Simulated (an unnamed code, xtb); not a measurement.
# Relative energy of two isomers of C4H8S

Structure I: `CC1(C)CS1`, a singlet. Structure II: `C[C@@H]1S[C@H]1C`, a singlet. Both are isolated molecules in the gas phase, relaxed with PBE0-D3(BJ)/def2-SVP.

I (Å):

```
atom    x (Å)    y (Å)    z (Å)
   C  -1.1706  -1.7324   1.3579
   C  -1.3499  -1.1639  -0.0289
   C  -0.0708  -0.7756  -0.7301
   C  -2.4668  -1.6819  -0.8546
   S  -2.7536  -0.0031  -0.2362
   H  -0.5617  -2.6517   1.3157
   H  -0.6515  -1.0139   2.0100
   H  -2.1401  -1.9712   1.8163
   H   0.4839  -0.0275  -0.1440
   H  -0.2766  -0.3489  -1.7214
   H   0.5788  -1.6592  -0.8518
   H  -3.1087  -2.4599  -0.4261
   H  -2.3133  -1.7677  -1.9362
```

II (Å):

| atom | x (Å) | y (Å) | z (Å) |
| --- | --- | --- | --- |
| C | -0.2696 | -1.4404 | 1.6650 |
| C | -0.5584 | -1.6568 | 0.2061 |
| C | -1.5280 | -0.8033 | -0.5172 |
| C | -2.4738 | -1.3871 | -1.5287 |
| S | 0.2060 | -0.5316 | -1.0061 |
| H | -0.2914 | -0.3685 | 1.9099 |
| H | 0.7229 | -1.8303 | 1.9348 |
| H | -1.0180 | -1.9602 | 2.2863 |
| H | -0.5324 | -2.7054 | -0.1183 |
| H | -1.9363 | 0.0315 | 0.0675 |
| H | -2.8011 | -0.6253 | -2.2514 |
| H | -3.3718 | -1.7879 | -1.0291 |
| H | -1.9895 | -2.2004 | -2.0885 |

Energies in hartree; the thermal terms are from GFN2-xTB frequencies at re-optimised GFN2-xTB minima (ideal gas, soft modes damped towards free rotors, one conformer each, 298.15 K, 1 atm) and include the zero-point energy:

|  | I | II |
| --- | --- | --- |
| E, CCSD(T)/def2-SVP | −554.186706 | −554.186170 |
| E, MP2/def2-SVP | −554.103573 | −554.102863 |
| E, MP2/def2-TZVPP | −554.579398 | −554.578665 |
| zero-point energy | 0.108962 | 0.109136 |
| H(298 K) − E | 0.116146 | 0.116375 |
| G(298 K) − E | 0.079556 | 0.080121 |

Question: Correct the CCSD(T) difference for the basis set by the MP2 change, then work out ΔE, ΔE₀, ΔH and ΔG for I → II in kJ/mol (1 Eh = 2625.50 kJ/mol) and the equilibrium ratio [II]/[I].

Answer: 1. Differences II − I: CCSD(T) +0.000536, MP2 in the small set +0.000710, MP2 in the large set +0.000733 Eh.
2. ΔE = +0.000536 + (+0.000733 − (+0.000710)) = +0.000559 Eh = +1.47 kJ/mol.
3. ΔE₀ = ΔE + ΔZPE = +0.000559 + (+0.000174) Eh = +1.92 kJ/mol.
4. ΔH = ΔE + (+0.000229) Eh = +2.07 kJ/mol.
5. ΔG = ΔE + (+0.000565) Eh = +2.95 kJ/mol, so ΔS = (ΔH − ΔG)/T = −3.0 J/(mol K).
6. kT = 0.9442 mEh, so K = [II]/[I] = exp(−ΔG/kT) = exp(−1.19) ≈ 0.3.

The two are too close for this level to say which is favoured. An error of 4 kJ/mol in ΔG would change K by a factor of 5. Mirror images and further conformers aren't counted.

As drawn, both hold the same kinds of bond in the same numbers.

Other levels gave ΔE = +1.2 (GFN2-xTB); −1.8 (HF/STO-3G, GFN2-xTB geometries); −1.0 (r2SCAN-D4/def2-SVP, GFN2-xTB geometries); −1.6 (PBE0-D3(BJ)/def2-SVP); −2.7 (HF/def2-SVP); +1.9 (MP2/def2-SVP); +1.4 (CCSD(T)/def2-SVP) kJ/mol. The correlated steps freeze 9 core orbitals. Programs: unnamed code, xtb 6.7.1.

Wall-clock times with 13 atoms in the input: unnamed code (10 runs), 0.22 to 14 s each. They ran on 2 threads of Intel Xeon at 2.7 GHz. The times give a sense of scale. The hosts were shared with other jobs. The unnamed code was a development build.
